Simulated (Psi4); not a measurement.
**C2H2Cl2F2 (1,1-dichloro-2,2-difluoroethane) at HSE06/def2-SVP**

What is the energy change on altering one bond length of C2H2Cl2F2 (1,1-dichloro-2,2-difluoroethane) at HSE06/def2-SVP? The job is set up through a Python script.

The calculation is run with Psi4 1.11.

## 1. Starting point

C2H2Cl2F2 has 8 atoms, charge 0, and is taken as a singlet. SMILES: `FC(F)C(Cl)Cl`. The shape is that of a PBE0-D4/def2-TZVP optimisation. This is one conformer, not always the lowest.

Bond lengths: F1–C2 1.348 Å, C2–F3 1.348 Å, C2–C4 1.524 Å, C4–Cl5 1.761 Å, C4–Cl6 1.761 Å, C2–H7 1.094 Å, C4–H8 1.089 Å. Some angles: F1–C2–F3 107.5°, F1–C2–C4 109.1°, F3–C2–C4 109.1°, C2–C4–Cl5 109.4°, C2–C4–Cl6 109.4°, Cl5–C4–Cl6 111.6°, F1–C2–H7 109.5°, F3–C2–H7 109.5°, C4–C2–H7 112.2°, C2–C4–H8 109.8°.

## 2. Energy and gradient at HSE06/def2-SVP

c2h2cl2f2.xyz

```xyz
8
C2H2Cl2F2
F      0.408370    -1.137320     1.314790
C      0.672870    -0.311460     0.282290
F      1.286580    -1.040250    -0.671770
C     -0.639670     0.230610    -0.271540
Cl    -0.309580     1.248420    -1.669870
Cl    -1.486960     1.117430     0.991650
H      1.340900     0.487530     0.616660
H     -1.272520    -0.594960    -0.592210
```

run.py

```python
import psi4

psi4.set_memory('2200 MB')
psi4.set_num_threads(1)
psi4.core.set_output_file('c2h2cl2f2.out', False)

with open('c2h2cl2f2.xyz') as f:
    atoms = ''.join(f.readlines()[2:])
molecule = psi4.geometry('0 1\n' + atoms + 'symmetry c1\nno_reorient\nno_com')

psi4.set_options({
    'basis': 'def2-SVP',
    'puream': True,
    'e_convergence': 1e-09,
    'd_convergence': 1e-08,
    'scf_type': 'pk',
    'dft_radial_points': 99,
    'dft_spherical_points': 590,
})

result = psi4.gradient("hse06")
print('gradient / Eh bohr^-1')
print(result.np.round(6))
for k, v in sorted(psi4.core.scalar_variables().items()):
    print(f'{k:45s} {v:18.10f}')
```

The run is started by

```sh
$ python run.py
```

c2h2cl2f2.out:

```text
[...]
  Running in c1 symmetry.
[...]
  Nuclear repulsion =  380.494885379981667
[...]
  Multiplicity = 1
[...]
  Nalpha       = 33
  Nbeta        = 33
[...]
    Number of basis functions: 102
[...]
   @RKS iter   1: -1196.40886560379977   -9.45710e-04   3.79047e-03 ADIIS/DIIS
[...]
   @RKS iter  11: -1196.47179872779293    6.82121e-13   2.30743e-09 DIIS
[...]
    Orbital Energies [Eh]
    ---------------------
    Doubly Occupied:
       1A   -101.690219     2A   -101.690176     3A    -24.786180
       4A    -24.786108     5A    -10.403165     6A    -10.353104
       7A     -9.536111     8A     -9.536082     9A     -7.275977
      10A     -7.275959    11A     -7.265370    12A     -7.265355
      13A     -7.265146    14A     -7.265138    15A     -1.278069
      16A     -1.212722    17A     -0.939903    18A     -0.848660
      19A     -0.750350    20A     -0.654387    21A     -0.584487
      22A     -0.571012    23A     -0.546252    24A     -0.485834
      25A     -0.469642    26A     -0.437887    27A     -0.434234
      28A     -0.418449    29A     -0.380659    30A     -0.339798
      31A     -0.336729    32A     -0.314314    33A     -0.314013
[...]
  @RKS Final Energy: -1196.47179872779293
   => Energetics <=
    Nuclear Repulsion Energy =            380.4948853799816675
    One-Electron Energy =               -2409.9338048485483341
    Two-Electron Energy =                 900.9408283635821135
    DFT Exchange-Correlation Energy =     -67.9737076228083481
    Empirical Dispersion Energy =           0.0000000000000000
    VV10 Nonlocal Energy =                  0.0000000000000000
    Total Energy =                      -1196.4717987277929296
[...]
 Multipole Moments:
 ------------------------------------------------------------------------------------
     Multipole            Electronic (a.u.)      Nuclear  (a.u.)        Total (a.u.)
 ------------------------------------------------------------------------------------
 L = 1.  Multiply by 2.5417464519 to convert [e a0] to [Debye]
 Dipole X            :         28.3229218          -28.3818912           -0.0589694
 Dipole Y            :        -37.7437627           37.8489277            0.1051650
 Dipole Z            :         10.6627471          -10.6837745           -0.0210274
 Magnitude           :                                                    0.1223896
[...]
  -Total Gradient:
     Atom            X                  Y                   Z
    ------   -----------------  -----------------  -----------------
       1        0.000332679358    -0.002517064586     0.001464249958
       2        0.001279549043     0.012122946202     0.001141479014
       3        0.001384255802    -0.002393857544    -0.000929016761
       4       -0.004653131134    -0.003491390401    -0.002210831461
       5       -0.000790555459    -0.001998237510     0.003627648611
       6        0.002223267117    -0.001668226331    -0.003184497318
       7       -0.002883560391    -0.005550998634    -0.001547189072
       8        0.003116312213     0.005492747709     0.001641771991
[...]
```

The script printed:

```text
gradient / Eh bohr^-1
[[ 0.000333 -0.002517  0.001464]
 [ 0.00128   0.012123  0.001141]
 [ 0.001384 -0.002394 -0.000929]
 [-0.004653 -0.003491 -0.002211]
 [-0.000791 -0.001998  0.003628]
 [ 0.002223 -0.001668 -0.003184]
 [-0.002884 -0.005551 -0.001547]
 [ 0.003116  0.005493  0.001642]]
CURRENT ENERGY                                  -1196.4717987278
CURRENT REFERENCE ENERGY                        -1196.4717987278
DD SOLVATION ENERGY                                 0.0000000000
DFT FUNCTIONAL TOTAL ENERGY                     -1196.4717987278
DFT TOTAL ENERGY                                -1196.4717987278
DFT VV10 ENERGY                                     0.0000000000
DFT XC ENERGY                                     -67.9737076228
GRID ELECTRONS ALPHA                               33.0000003107
GRID ELECTRONS BETA                                33.0000003107
GRID ELECTRONS TOTAL                               66.0000006214
NUCLEAR REPULSION ENERGY                          380.4948853800
ONE-ELECTRON ENERGY                             -2409.9338048485
PCM POLARIZATION ENERGY                             0.0000000000
PE ENERGY                                           0.0000000000
SCF ITERATION ENERGY                            -1196.4717987278
SCF ITERATIONS                                     11.0000000000
SCF TOTAL ENERGY                                -1196.4717987278
TWO-ELECTRON ENERGY                               900.9408283636
XC GRID RADIAL POINTS                              99.0000000000
XC GRID SPHERICAL POINTS                          590.0000000000
XC GRID TOTAL POINTS                           434278.0000000000
```

It took 73 s on 1 thread of Intel Xeon Platinum 8259CL at 2.50GHz (Skylake/Cascade Lake), shared host; peak memory 1 GiB.

## 3. The distorted shape at the same level

c2h2cl2f2.xyz

```xyz
8
C2H2Cl2F2
F      0.012269    -2.358669     2.992755
C      0.276769    -1.532809     1.960255
F      0.890479    -2.261599     1.006195
C     -1.035771    -0.990739     1.406425
Cl    -0.309580     1.248420    -1.669870
Cl    -1.883061    -0.103919     2.669615
H      0.944799    -0.733819     2.294625
H     -1.668621    -1.816309     1.085755
```

job.py

```python
import psi4

psi4.set_memory(2200000000)
psi4.set_num_threads(1)
psi4.set_output_file('c2h2cl2f2.out', False)

with open('c2h2cl2f2.xyz') as f:
    atoms = ''.join(f.readlines()[2:])
geom = psi4.geometry('0 1\n' + atoms + 'symmetry c1\nno_reorient\nno_com')

psi4.set_options({
    'reference': 'rks',
    'puream': True,
    'e_convergence': 1e-09,
    'd_convergence': 1e-08,
    'scf_type': 'pk',
    'dft_radial_points': 99,
    'dft_spherical_points': 590,
})

result, w = psi4.gradient("hse06/def2-SVP", molecule=geom, return_wfn=True)
psi4.oeprop(w, "WIBERG_LOWDIN_INDICES", "MULLIKEN_CHARGES", "LOWDIN_CHARGES")
print('gradient / Eh bohr^-1')
print(result.np.round(6))
print(f'energy = {w.energy():.10f} Eh')
for k, v in sorted(psi4.core.scalar_variables().items()):
    print(f'{k:45s} {v:18.10f}')
```

The run is started by

```sh
$ python job.py
```

c2h2cl2f2.out, cut to the lines that bear on the results:

```text
[...]
  Running in c1 symmetry.
[...]
  Nuclear repulsion =  315.052269423299606
[...]
  Multiplicity = 1
[...]
  Nalpha       = 33
  Nbeta        = 33
[...]
    Number of basis functions: 102
[...]
   @RKS iter   1: -1196.03257055396443   -1.28954e-01   5.35239e-03 ADIIS/DIIS
[...]
   @RKS iter  27: -1196.29947051511840   -4.32010e-12   7.37196e-09 DIIS
[...]
  @RKS Final Energy: -1196.29947051511840
   => Energetics <=
    Nuclear Repulsion Energy =            315.0522694232996059
    One-Electron Energy =               -2278.6612234022445591
    Two-Electron Energy =                 835.1376578025335675
    DFT Exchange-Correlation Energy =     -67.8281743387067166
    Empirical Dispersion Energy =           0.0000000000000000
    VV10 Nonlocal Energy =                  0.0000000000000000
    Total Energy =                      -1196.2994705151181734
[...]
 Multipole Moments:
 ------------------------------------------------------------------------------------
     Multipole            Electronic (a.u.)      Nuclear  (a.u.)        Total (a.u.)
 ------------------------------------------------------------------------------------
 L = 1.  Multiply by 2.5417464519 to convert [e a0] to [Debye]
 Dipole X            :         64.5780482          -65.0594892           -0.4814410
 Dipole Y            :         74.5330135          -75.2438128           -0.7107993
 Dipole Z            :       -142.9892422          144.6900461            1.7008039
 Magnitude           :                                                    1.9051916
[...]
  -Total Gradient:
     Atom            X                  Y                   Z
    ------   -----------------  -----------------  -----------------
       1        0.005027559829    -0.002221068288     0.002076602918
       2       -0.012800991792    -0.005593676305     0.019962380206
       3        0.004902628911    -0.004170471355    -0.002596187674
       4        0.011650482555     0.003093287732    -0.058428755924
       5        0.003058509321     0.010030424921    -0.013878903858
       6       -0.015645352794     0.005804045522     0.033871935224
       7       -0.003751457295    -0.003625741408    -0.003287478057
       8        0.007563033646    -0.003319639492     0.022277397122
[...]
  Mulliken Charges: (a.u.)
   Center  Symbol    Alpha    Beta     Spin     Total
       1     F     4.60173  4.60173  0.00000 -0.20346
[...]
```

Standard output:

```text
gradient / Eh bohr^-1
[[ 0.005028 -0.002221  0.002077]
 [-0.012801 -0.005594  0.019962]
 [ 0.004903 -0.00417  -0.002596]
 [ 0.01165   0.003093 -0.058429]
 [ 0.003059  0.01003  -0.013879]
 [-0.015645  0.005804  0.033872]
 [-0.003751 -0.003626 -0.003287]
 [ 0.007563 -0.00332   0.022277]]
energy = -1196.2994705151 Eh
CURRENT ENERGY                                  -1196.2994705151
CURRENT REFERENCE ENERGY                        -1196.2994705151
DD SOLVATION ENERGY                                 0.0000000000
DFT FUNCTIONAL TOTAL ENERGY                     -1196.2994705151
DFT TOTAL ENERGY                                -1196.2994705151
DFT VV10 ENERGY                                     0.0000000000
DFT XC ENERGY                                     -67.8281743387
GRID ELECTRONS ALPHA                               32.9999999897
GRID ELECTRONS BETA                                32.9999999897
GRID ELECTRONS TOTAL                               65.9999999794
NUCLEAR REPULSION ENERGY                          315.0522694233
ONE-ELECTRON ENERGY                             -2278.6612234022
PCM POLARIZATION ENERGY                             0.0000000000
PE ENERGY                                           0.0000000000
SCF ITERATION ENERGY                            -1196.2994705151
SCF ITERATIONS                                     27.0000000000
SCF TOTAL ENERGY                                -1196.2994705151
TWO-ELECTRON ENERGY                               835.1376578025
XC GRID RADIAL POINTS                              99.0000000000
XC GRID SPHERICAL POINTS                          590.0000000000
XC GRID TOTAL POINTS                           437306.0000000000
```

It took 2.2 min on 1 thread of Intel Xeon Platinum 8259CL at 2.50GHz (Skylake/Cascade Lake), shared host; peak memory 0.98 GiB.

## 4. Results

Level: HSE06/def2-SVP.

```
                                                          quantity           value
                                         first shape: total energy  -1196.47180 Eh
                                        first shape: dipole moment          0.31 D
                                          first shape: HOMO energy        -8.54 eV
                                          first shape: LUMO energy        -0.08 eV
                                        first shape: HOMO–LUMO gap         8.46 eV
                             first shape: largest force on an atom      0.630 eV/Å
                                     distorted shape: total energy  -1196.29947 Eh
                                    distorted shape: dipole moment          4.84 D
                                      distorted shape: HOMO energy        -7.15 eV
                                      distorted shape: LUMO energy        -6.47 eV
                                    distorted shape: HOMO–LUMO gap         0.68 eV
                         distorted shape: largest force on an atom      3.068 eV/Å
energy change with the C4–Cl5 bond stretched from 1.761 to 3.874 Å        4.689 eV
```

One bond (distorted shape) is far stretched, which a spin-restricted single reference describes badly; a broken-symmetry solution may lie lower. With the C4–Cl5 bond stretched from 1.761 to 3.874 Å the energy rises by 4.69 eV (452 kJ/mol). The first shape isn't relaxed at this level, so the change isn't measured from a minimum. A restricted reference can't describe the breaking bond well at this length. The largest force (first shape) is 0.63 eV/Å: the shape isn't a stationary point for this species at this level. Mulliken charges (distorted shape) run from -0.26 on Cl5 to +0.44 on C2.
